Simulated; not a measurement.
Compare A (`C/C(O)=C/Cl`) with its isomer B (`C/C(Cl)=C\O`).

Calculated with an electronic-structure code (gas phase, PBE0-D4/def2-TZVP geometries, no zero-point term in ΔE). CCSD(T)/CBS adds triple-zeta CCSD(T) − MP2 to the extrapolated MP2 energy (def2 sets, frozen cores). Double bonds are as drawn, so ΔE can hold a change between cis and trans. Functionals use def2-TZVPP. B3LYP here is the variant with VWN-RPA as its local correlation; programs differ in this. One conformer a species, not always the lowest.

A:

Z-matrix (Å, degrees):
```
C
C 1 1.484
H 1 1.089 2 111.1
H 1 1.093 2 110.0 3 -120.8
H 1 1.093 2 110.0 3 120.8
O 2 1.346 1 113.1 3 180.0
C 2 1.334 1 123.2 3 -0.0
H 6 0.968 2 108.2 1 180.0
Cl 7 1.729 2 120.7 1 -180.0
H 7 1.078 2 123.8 1 0.0
```

B:

Z-matrix (Å, degrees):
```
C
C 1 1.486
H 1 1.093 2 110.9
H 1 1.093 2 110.9 3 119.4
H 1 1.094 2 112.3 3 -120.3
Cl 2 1.736 1 114.7 3 -60.1
C 2 1.331 1 127.5 3 119.9
O 7 1.352 2 126.6 1 0.0
H 7 1.082 2 121.4 1 180.0
H 8 0.962 7 109.9 2 -0.1
```

(1) Which isomer does CCSD(T)/CBS put lower? Give the gap. (Best estimate.)

(2) Give E(B) − E(A) in kcal/mol with PBE0-D4, BLYP-D4, PBE-D4, HF/def2-TZVPP, B2PLYP, B3LYP-D4, ωB97M-V. (An estimate is asked.)

(3) Does the order hold for the free energy at 298.15 K (harmonic terms from PBE0-D4)? (Estimate.)

Largest T1 diagnostic: 0.012.

Answers

(1) Computed: A, by 6.2 kcal/mol.

(2) Computed: PBE0-D4 6.6, BLYP-D4 6.0, PBE-D4 6.3, HF/def2-TZVPP 6.8, B2PLYP 6.4, B3LYP-D4 6.3, ωB97M-V 6.6. None reverses the order clearly.

(3) The program gave: Yes: G(B) − G(A) = +5.7 kcal/mol, for one conformer each.

Leaving LDA and LC-ωPBE aside and taking each functional with its dispersion term where it has one, the values, not all of them listed here, spread over 1.0 kcal/mol, from BLYP-D4 to r2SCAN0-D4. LDA lies +0.8 kcal/mol from PBE without D4.

Wall-clock times of runs on species here (10 atoms): BLYP-D4/def2-TZVPP single point (2 runs), 1.1 to 1.8 s each; PBE-D4/def2-TZVPP single point (2 runs), 1.6 to 2.3 s each; r2SCAN0-D4/def2-TZVPP single point (2 runs), 2.2 to 3.5 s each; B97M-V/def2-TZVPP single point (2 runs), 4.4 to 6 s each; PBE0-D4/def2-TZVP relaxation (2 runs), 14 to 18 s each; PBE0-D4/def2-TZVP vibrational analysis (2 runs), 89 s to 2 min each. They ran on 4 threads of Intel Xeon 6975P-C or Intel Xeon Platinum 8259CL. The hosts were shared, so the times are rough. The program was a development build.
